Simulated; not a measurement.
# C5H6N: single point in a Gaussian basis

Aim: a single point in a Gaussian basis, for C5H6N, run from a script.

Program: the Python package of the program. Level of theory: B3LYP/cc-pVDZ. These are calculated values, not measurements.

## 1. The structure

Bond lengths: C1–N2 1.454 Å, N2–C3 1.344 Å, C3–C4 1.381 Å, C4–C5 1.383 Å, N2–C6 1.345 Å, C5–C6 1.381 Å, C1–H7 1.110 Å, C1–H8 1.110 Å, C3–H9 1.083 Å, C4–H10 1.082 Å, C5–H11 1.082 Å, C6–H12 1.083 Å. Angles (14 of 18 angles, heavy atoms first): C1–N2–C3 125.8°, C1–N2–C6 126.4°, C3–N2–C6 107.8°, N2–C3–C4 109.5°, C3–C4–C5 106.6°, C4–C5–C6 106.6°, N2–C6–C5 109.5°, N2–C1–H7 109.9°, N2–C1–H8 109.9°, N2–C3–H9 124.6°, C4–C3–H9 125.9°, C3–C4–H10 126.7°, C5–C4–H10 126.7°, C4–C5–H11 126.7°.

No structure file is read: the coordinates are typed or built in the script.

## 2. The code

c5h6n.py reads:

```python
"""Electronic structure of the C5H6N molecule."""

from dataclasses import dataclass

import dft


@dataclass(frozen=True)
class Settings:
    basis_set: str = "cc-pVDZ"
    xc: str = "B3LYP"


opts = Settings()

GEOMETRY = """
C     2.03070   -0.20650    0.41690
N     0.60550   -0.11570    0.14320
C    -0.29590   -1.09540    0.32960
C    -1.54800   -0.64560   -0.03930
C    -1.38980    0.66070   -0.46540
C    -0.04730    0.95700   -0.33980
H     2.31860    0.54940    1.17760
H     2.60660   -0.03920   -0.51740
H    -0.06220   -2.08120    0.71110
H    -2.47270   -1.20580   -0.00240
H    -2.16650    1.32130   -0.82650
H     0.42080    1.90110   -0.58760
"""

c5h6n = dft.Crystal.molecule()
for line in GEOMETRY.strip().splitlines():
    symbol, *xyz = line.split()
    c5h6n = c5h6n.atom(symbol, [float(v) for v in xyz])

base = c5h6n.calculation()
base = base.basis(gaussian=opts.basis_set).functional(opts.xc)
base = base.spin("collinear", total=1)
done = base.run()
summary = done.report

for key in ("converged", "free_energy_ev", "reference_energy_ev", "n_frozen", "n_occupied", "n_virtual"):
    print(f"{key:22s} {summary[key]}")
```

## 3. Launch

Command:

```
python c5h6n.py
```

The log of the run:

```text
converged              True
free_energy_ev         -6770.2377744979785
reference_energy_ev    -6770.2377744979785
n_frozen               0
n_occupied             [22, 21]
n_virtual              [92, 93]
```

Wall time 7.6 s (1 thread of Arm Neoverse V2, shared host); peak memory 0.36 GiB.

Lines on the test bed's own set-up are left out of the output.

## 4. Size and end state of the run

From the engine's report, whether the script printed it or not:

```
             item        value
SCF cycles in all           21
         orbitals          114
total energy (eV)  -6770.23777
```

## 5. The command-line twin

Run from a file, the same calculation prints its log.

input.yaml reads:

```yaml
crystal:
  periodic: [false, false, false]
  atoms:
    - { symbol: C, position_ang: [2.0307, -0.2065, 0.4169] }
    - { symbol: "N", position_ang: [0.6055, -0.1157, 0.1432] }
    - { symbol: C, position_ang: [-0.2959, -1.0954, 0.3296] }
    - { symbol: C, position_ang: [-1.548, -0.6456, -0.0393] }
    - { symbol: C, position_ang: [-1.3898, 0.6607, -0.4654] }
    - { symbol: C, position_ang: [-0.0473, 0.957, -0.3398] }
    - { symbol: H, position_ang: [2.3186, 0.5494, 1.1776] }
    - { symbol: H, position_ang: [2.6066, -0.0392, -0.5174] }
    - { symbol: H, position_ang: [-0.0622, -2.0812, 0.7111] }
    - { symbol: H, position_ang: [-2.4727, -1.2058, -0.0024] }
    - { symbol: H, position_ang: [-2.1665, 1.3213, -0.8265] }
    - { symbol: H, position_ang: [0.4208, 1.9011, -0.5876] }
basis:
  gaussian: { orbitals: cc-pVDZ }
hamiltonian:
  xc: b3lyp
magnetization:
  spin_polarized: true
  initial_magnetization: 1.0
```

Command:

```
dft run input.yaml --threads 1 --pin off --max-ram 4096MiB --backend cpu --events-out ev --progress --plain --runs-dir out
```

The log of the run:

```text
Warning: RAYON_NUM_THREADS=1 ignored (pool sized by the plan → 1); use --threads N
Engine: dft, aarch64-unknown-linux-gnu
Functional definition: B3LYP
  parameter a0 = 0.2
  parameter ax = 0.72
  parameter ac = 0.81
  exchange = (1 - a0 - ax)*slater_x + ax*b88_x + a0*exact_x
  correlation = (1 - ac)*vwn_rpa_c + ac*lyp_c
1055 factors; integrals over basis functions are off by at most 9.6e-4 eV
mean field evaluation 1: about -6762.4396 eV, gradient 3.7e1 eV
mean field evaluation 2: about -6749.6951 eV, gradient 5.8e1 eV
mean field evaluation 4: about -6769.8355 eV, gradient 4.7e0 eV
mean field evaluation 8: about -6770.2332 eV, gradient 8.8e-1 eV
mean field evaluation 16: about -6770.2375 eV, gradient 1.5e-3 eV
mean field -6770.23754790 eV, -248.8016408533 hartree, gradient 5.3e-5 eV, S^2 0.752537; 0 other end points of the search recorded, 0 dependent functions left out
reference -6770.23777450 eV, -248.8016491808 hartree; 22, 21 occupied and 92, 93 virtual orbitals, 1055 factors
Total energy: -6770.23777450 eV, -248.8016491808 hartree
```

Run time: 7.3 s. Hardware: 1 thread of Arm Neoverse V2, shared host; peak memory 0.3 GiB.

Script and command line differ by 0.000 meV in the energy.

## 6. Outcome

| quantity | value |
| --- | --- |
| total energy | -6770.2378 eV |
| <S²> of the mean field (pure state) | 0.753 (0.75) |

In words: The run converged in 21 cycles with 114 orbitals. The geometry is a force-field or estimated start, not a minimum of this method, and the basis set is short of its limit. The species is open-shell (spin multiplicity 2). b3lyp holds the VWN-RPA fit, as in Gaussian; the form of ORCA and Turbomole is b3lyp5.
